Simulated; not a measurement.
We consider bcc Na, described by PBE (PAW).

A relaxed, unreconstructed slab of the (221) face has 18 atoms, two equal faces of 52.844 Å² each and an energy of -26753.9237 eV. A bulk cell of 18 atoms with the same orientation and in-plane k mesh has -26755.5012 eV. Energies are extrapolated to zero smearing.

Numerical settings: plane-wave cutoff 500 eV, 10×10×1 k mesh (along the axes of the cell as run), Fermi–Dirac smearing 0.1 eV, scalar-relativistic PAW data made under PBE.

Worked out: γ = (E_slab − N E_bulk per atom)/2A = [-26753.9237 − 18 × (-26755.5012/18)]/(2 × 52.844) = 0.0149 eV/Å². With 16.022 J/m² per eV/Å² this is 0.24 J/m², or 0.79 eV per surface cell and face.
